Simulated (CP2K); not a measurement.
# GFN1-xTB run of C3H5ClF2 (1-chloro-2,2-difluoropropane)

What is the energy change on altering one bond length of C3H5ClF2 (1-chloro-2,2-difluoropropane) at GFN1-xTB? 

Program for the calculation: CP2K 2026.2.

4 further runs of the same task are left out: 1 that didn't finish, 3 set aside as unsound or not needed.

### Step 1. The molecule

C3H5ClF2: 11 atoms, total charge 0, spin state singlet. As SMILES, `CC(F)(F)CCl`. Geometry: a rough force-field guess. This is one conformer, not always the lowest.

Bond lengths: C1–C2 1.464 Å, C2–F3 1.358 Å, C2–F4 1.371 Å, C2–C5 1.529 Å, C5–Cl6 1.804 Å, C1–H7 1.082 Å, C1–H8 1.095 Å, C1–H9 1.167 Å, C5–H10 1.057 Å, C5–H11 1.113 Å. Some angles: C1–C2–F3 109.2°, C1–C2–F4 108.8°, C1–C2–C5 115.0°, F3–C2–F4 107.4°, F3–C2–C5 111.4°, F4–C2–C5 104.6°, C2–C5–Cl6 113.2°, C2–C1–H7 111.7°, C2–C1–H8 113.8°, C2–C1–H9 109.8°.

### Step 2. The energy at GFN1-xTB

Input file molecule.pdb:

```
HETATM    1 C    MOL A   1      -1.132  -0.278  -0.520  1.00  0.00           C
HETATM    2 C    MOL A   1      -0.046  -0.377   0.457  1.00  0.00           C
HETATM    3 F    MOL A   1      -0.514  -0.024   1.682  1.00  0.00           F
HETATM    4 F    MOL A   1       0.362  -1.684   0.535  1.00  0.00           F
HETATM    5 C    MOL A   1       1.220   0.402   0.097  1.00  0.00           C
HETATM    6 Cl   MOL A   1       0.941   2.177  -0.059  1.00  0.00          CL
HETATM    7 H    MOL A   1      -1.972  -0.903  -0.248  1.00  0.00           H
HETATM    8 H    MOL A   1      -0.822  -0.492  -1.548  1.00  0.00           H
HETATM    9 H    MOL A   1      -1.582   0.799  -0.503  1.00  0.00           H
HETATM   10 H    MOL A   1       1.657   0.047  -0.797  1.00  0.00           H
HETATM   11 H    MOL A   1       1.954   0.277   0.924  1.00  0.00           H
END
```

Input file calc.inp:

```
&FORCE_EVAL
 METHOD QUICKSTEP
 &DFT
  &QS
   METHOD XTB
   EPS_DEFAULT 1.0E-10
   &XTB
    GFN_TYPE TBLITE
    &TBLITE
     METHOD GFN1
    &END TBLITE
    CHECK_ATOMIC_CHARGES F
   &END XTB
  &END QS
  &POISSON
   PERIODIC NONE
   POISSON_SOLVER ANALYTIC
  &END POISSON
  &SCF
   SCF_GUESS ATOMIC
   EPS_SCF 1.0E-07
   MAX_SCF 150
   ADDED_MOS 4
   &DIAGONALIZATION
    ALGORITHM STANDARD
   &END DIAGONALIZATION
   &MIXING
    METHOD DIRECT_P_MIXING
    ALPHA 0.4
   &END MIXING
   &SMEAR ON
    METHOD FERMI_DIRAC
    ELECTRONIC_TEMPERATURE [K] 300
   &END SMEAR
  &END SCF
  &PRINT
   &MOMENTS
    PERIODIC F
    REFERENCE COM
    MAX_MOMENT 1
   &END MOMENTS
   &MO ON
    ENERGIES T
    OCCUPATION_NUMBERS T
    NDIGITS 6
    &EACH
     QS_SCF 0
    &END EACH
    ADD_LAST NUMERIC
   &END MO
   &HIRSHFELD OFF
   &END HIRSHFELD
  &END PRINT
 &END DFT
 &SUBSYS
  &CELL
   ABC 15.9 15.9 15.2
   PERIODIC NONE
  &END CELL
  &TOPOLOGY
   COORD_FILE_NAME molecule.pdb
   COORD_FILE_FORMAT PDB
   CONN_FILE_FORMAT OFF
   &CENTER_COORDINATES
   &END CENTER_COORDINATES
  &END TOPOLOGY
 &END SUBSYS
&END FORCE_EVAL

&GLOBAL
 PROJECT_NAME calc
 RUN_TYPE ENERGY
 PRINT_LEVEL MEDIUM
&END GLOBAL
```

Run with:

```bash
$ OMP_NUM_THREADS=1 cp2k.psmp calc.inp > calc.out
```

The log of the run:

```text
CP2K| version string:                                       CP2K version 2026.2
[...]
 GLOBAL| Method name                                                        CP2K
[...]
 GLOBAL| Run type                                                         ENERGY
[...]
                             - Atoms:                                         11
[...]
                             - Spherical basis functions:                     39
[...]
 Number of electrons:                                                         38
[...]
  *** SCF run converged in    13 steps ***
[...]
  Fermi energy:                                                -0.26382771222041
[...]
 TB_DIPOLE| Moment [Debye]          0.07253112       0.23046815      -2.09389967
 TB_DIPOLE| Derivative [a.u.]       0.00000000       0.00000000       0.00000000
[...]
 ENERGY| Total FORCE_EVAL ( QS ) energy [hartree]            -23.584816736312270
[...]
```

Wall time 1.1 s (1 thread of AMD EPYC 7R43 (Zen 3), shared host); peak memory 0.19 GiB.

### Step 3. The distorted shape at the same level

Input file molecule.pdb:

```
HETATM    1 C    MOL A   1      -1.179  -0.243  -0.397  1.00  0.00           C
HETATM    2 C    MOL A   1      -0.093  -0.341   0.580  1.00  0.00           C
HETATM    3 F    MOL A   1      -0.514  -0.024   1.682  1.00  0.00           F
HETATM    4 F    MOL A   1       0.316  -1.649   0.658  1.00  0.00           F
HETATM    5 C    MOL A   1       1.173   0.437   0.219  1.00  0.00           C
HETATM    6 Cl   MOL A   1       0.895   2.212   0.063  1.00  0.00          CL
HETATM    7 H    MOL A   1      -2.019  -0.868  -0.126  1.00  0.00           H
HETATM    8 H    MOL A   1      -0.869  -0.457  -1.426  1.00  0.00           H
HETATM    9 H    MOL A   1      -1.629   0.834  -0.381  1.00  0.00           H
HETATM   10 H    MOL A   1       1.610   0.082  -0.675  1.00  0.00           H
HETATM   11 H    MOL A   1       1.907   0.312   1.047  1.00  0.00           H
END
```

Input file mol.inp:

```
&GLOBAL
   PROJECT mol
   RUN_TYPE ENERGY
   PRINT_LEVEL MEDIUM
&END GLOBAL

&FORCE_EVAL
   METHOD QUICKSTEP
   &DFT
      CHARGE 0
      MULTIPLICITY 1
      ! Quickstep
      &QS
         METHOD XTB
         EPS_DEFAULT 1.0E-10
         &XTB
            GFN_TYPE TBLITE
            &TBLITE
               METHOD GFN1
            &END TBLITE
            CHECK_ATOMIC_CHARGES F
         &END XTB
      &END QS
      &POISSON
         PERIODIC NONE
         POISSON_SOLVER ANALYTIC
      &END POISSON
      &SCF
         SCF_GUESS ATOMIC
         EPS_SCF 1.0E-07
         MAX_SCF 150
         ADDED_MOS 4
         &DIAGONALIZATION
            ALGORITHM STANDARD
         &END DIAGONALIZATION
         &MIXING
            METHOD DIRECT_P_MIXING
            ALPHA 0.4
         &END MIXING
         &SMEAR ON
            METHOD FERMI_DIRAC
            ELECTRONIC_TEMPERATURE [K] 300
         &END SMEAR
      &END SCF
      &PRINT
         &MOMENTS
            PERIODIC F
            REFERENCE COM
            MAX_MOMENT 1
         &END MOMENTS
         &MO ON
            ENERGIES T
            OCCUPATION_NUMBERS T
            NDIGITS 6
            &EACH
               QS_SCF 0
            &END EACH
            ADD_LAST NUMERIC
         &END MO
         &HIRSHFELD OFF
         &END HIRSHFELD
      &END PRINT
   &END DFT
   &SUBSYS
      ! box in angstrom
      &CELL
         ABC [angstrom] 15.9 15.9 15.1
         PERIODIC NONE
      &END CELL
      &TOPOLOGY
         COORD_FILE_NAME molecule.pdb
         COORD_FILE_FORMAT PDB
         CONN_FILE_FORMAT OFF
         &CENTER_COORDINATES
         &END CENTER_COORDINATES
      &END TOPOLOGY
   &END SUBSYS
&END FORCE_EVAL
```

Run with:

```bash
$ OMP_NUM_THREADS=1 cp2k.psmp -i mol.inp > mol.out 2>&1
```

The log of the run:

```text
CP2K| version string:                                       CP2K version 2026.2
[...]
 GLOBAL| Method name                                                        CP2K
[...]
 GLOBAL| Run type                                                         ENERGY
[...]
                             - Atoms:                                         11
[...]
                             - Spherical basis functions:                     39
[...]
 Number of electrons:                                                         38
[...]
  *** SCF run converged in    13 steps ***
[...]
  Fermi energy:                                                -0.26122407537572
[...]
 TB_DIPOLE| Moment [Debye]         -0.13910603       0.31329573      -1.58113570
 TB_DIPOLE| Derivative [a.u.]       0.00000000       0.00000000       0.00000000
[...]
 ENERGY| Total FORCE_EVAL ( QS ) energy [hartree]            -23.571041105015595
[...]
```

Run time: 1.2 s. Hardware: 1 thread of AMD EPYC 7R43 (Zen 3), shared host; peak memory 0.19 GiB.

### Step 4. Summary of results

At GFN1-xTB:

```
                                                         quantity         value
                                        first shape: total energy  -23.58482 Eh
           first shape: dipole moment (from atomic charges alone)        2.11 D
                                         first shape: HOMO energy     -12.69 eV
                                         first shape: LUMO energy      -6.30 eV
                                       first shape: HOMO–LUMO gap       6.39 eV
                                    distorted shape: total energy  -23.57104 Eh
       distorted shape: dipole moment (from atomic charges alone)        1.62 D
                                     distorted shape: HOMO energy     -12.61 eV
                                     distorted shape: LUMO energy      -6.23 eV
                                   distorted shape: HOMO–LUMO gap       6.38 eV
energy change with the C2–F3 bond shortened from 1.358 to 1.222 Å      0.375 eV
```

**Reading.** With the C2–F3 bond shortened from 1.358 to 1.222 Å the energy rises by 0.37 eV (36.2 kJ/mol). The first shape isn't relaxed at this level, so the change isn't measured from a minimum. The dipole (first shape) comes from point charges on the atoms alone, without atomic dipoles, so it is partial. The dipole (distorted shape) comes from point charges on the atoms alone, without atomic dipoles, so it is partial.
